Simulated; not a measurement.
Job for the program: R-CCSD(T)/aug-cc-pV(D+d)Z on CH3F (SMILES CF) with ghost functions, monomers drawn apart or pushed together. Files ending in .json are basis or fitting sets from the Basis Set Exchange.

Input:
```yaml
crystal:
  periodic: [false, false, false]
  atoms:
    - {symbol: C, position_ang: [-0.14707147, -0.13374257, 0.50805806]}
    - {symbol: F, position_ang: [1.00170528, 0.15184835, 1.23919335]}
    - {symbol: H, position_ang: [-0.85898524, 0.68063974, 0.64403327]}
    - {symbol: H, position_ang: [0.12510908, -0.22828369, -0.54367246]}
    - {symbol: H, position_ang: [-0.57109689, -1.06838944, 0.87567335]}
basis:
  gaussian:
    orbitals: aug-cc-pV_D+d_Z.json
    ghost_atoms:
      - {symbol: C, position_ang: [-0.74848850, -0.14345780, 6.52941652]}
      - {symbol: Si, position_ang: [-0.08817206, -0.02190840, 4.77517287]}
      - {symbol: H, position_ang: [-0.66317885, 0.81484483, 7.04541108]}
      - {symbol: H, position_ang: [-0.19171346, -0.88556391, 7.10487368]}
      - {symbol: H, position_ang: [-1.80054044, -0.43506337, 6.53273683]}
      - {symbol: H, position_ang: [-0.86477762, 0.98480274, 4.01156903]}
      - {symbol: H, position_ang: [-0.22285878, -1.33177727, 4.09279254]}
      - {symbol: H, position_ang: [1.33814454, 0.37378761, 4.78710089]}
magnetization: {spin_polarized: false}
correlation: {method: ccsd_t, electrons: outside_noble_gas}
scf: {lower_state_search: off}
```

Predict the final total energy.

-139.4472 hartree (reference determinant -139.0576, T1 diagnostic 0.011).

How many basis functions does it have, and what does it roughly cost on one machine?

182 functions; roughly 15 core-seconds.
